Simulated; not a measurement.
Reaction: C2H3N (SMILES CC#N) + H+ → C2H4N+ (SMILES CC#[NH+])
Each species at its own B3LYP-D3(BJ)/def2-TZVP minimum.

Total energies in hartree. Open shells are spin-unrestricted; no spin-orbit coupling. Cores are frozen in correlated methods. No relativity.

```csv
species,HF/cc-pVTZ,CCSD(T)/cc-pVTZ,HF/cc-pVQZ,CCSD(T)/cc-pVQZ,CCSD(T)/cc-pVDZ,CCSDT(Q)/cc-pVDZ
1: C2H3N (SMILES CC#N),-131.97382,-132.52744,-131.98271,-132.56554,-132.39798,-132.40002
2: C2H4N+ (SMILES CC#[NH+]),-132.28738,-132.83535,-132.29611,-132.87237,-132.70549,-132.70740
```

Work out the proton affinity (enthalpy at 298 K, B3LYP-D3(BJ) rigid-rotor harmonic-oscillator terms), positive where energy is released in kJ/mol: take Hartree-Fock from cc-pVQZ, extrapolate the CCSD(T) correlation energy as X^-3 (X = 3, 4), and add CCSDT(Q) - CCSD(T) in cc-pVDZ. The further terms named in the bracket sum to -0.00856 hartree. 1 hartree = 2625.5 kJ/mol.


Species 1: correlation (64·(-0.58283) - 27·(-0.55362))/37 = -0.60415; step -0.00204; E1 = -131.98271 + (-0.60415) + (-0.00204) = -132.58890
H+ has no electrons: E = 0
Species 2: correlation (64·(-0.57626) - 27·(-0.54797))/37 = -0.59690; step -0.00191; E2 = -132.29611 + (-0.59690) + (-0.00191) = -132.89492
+1·E1 -1·E2 -0.00856 = 0.29746 hartree = 781.0 kJ/mol.
